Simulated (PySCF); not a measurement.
1,3-dithiolane, C3H6S2.
SMILES with atom numbers: `[CH2:1]1[CH2:2][S:3][CH2:4][S:5]1` (hydrogens: H6, H7 on C1; H8, H9 on C2; H10, H11 on C4)

Structure optimised with GFN2-xTB, isolated species.

(1) Give the optimised bond lengths and angles.

Answers

(1) 
```
                  bond  length (pm)   order
                 C1–C2        151.2  single
                 C2–S3        181.9  single
                 S3–C4        180.5  single
                 C4–S5        183.2  single
                 C1–S5        183.3  single
C1–H6 and 3 like bonds        109.0  single
        C4–H10, C4–H11        108.8  single
```

Bonds in one row agree within 1 pm and their mean is given. Orders are formal, as drawn. A selection of angles:
```
     angle  degrees
  C2–C1–S5    108.7
  C2–C1–H6    111.2
  S5–C1–H6    107.4
  H6–C1–H7    109.8
  C1–C2–S3    106.9
  C2–S3–C4     91.8
  S3–C4–S5    109.5
 S3–C4–H10    109.3
H10–C4–H11    110.5
  C1–S5–C4     96.3
```

Torsions: S5–C1–C2–S3 47° (synclinal); C1–C2–S3–C4 -51° (synclinal); C2–S3–C4–S5 38° (synclinal); S3–C4–S5–C1 -16° (synperiplanar); C2–C1–S5–C4 -19° (synperiplanar). The mirror-image conformer, all signs reversed, is as good.

The C–S distances run from 1.805 Å (S3–C4, drawn single) to 1.833 Å (C1–S5, drawn single), a spread of 0.028 Å. S3 (sulfide sulfur) is bent (angle 91.8°). The 5-membered ring C1–C2–S3–C4–S5 has internal angles of 91.8° to 109.5° (sum 513°, against 540° for a flat polygon); it is puckered, 0.25 Å rms from its mean plane, widest ring torsion 51°.

Point group: C1 (no symmetry element, even within 0.4 Å). Stationary, but not proved a minimum. One conformer, not necessarily the lowest.

The numbers are calculated, not measured.

Time and hardware: the PBE0/pcSseg-1 NMR shielding run behind this (11 atoms in its input) needed 10 s (wall time) on one thread (processor not recorded).
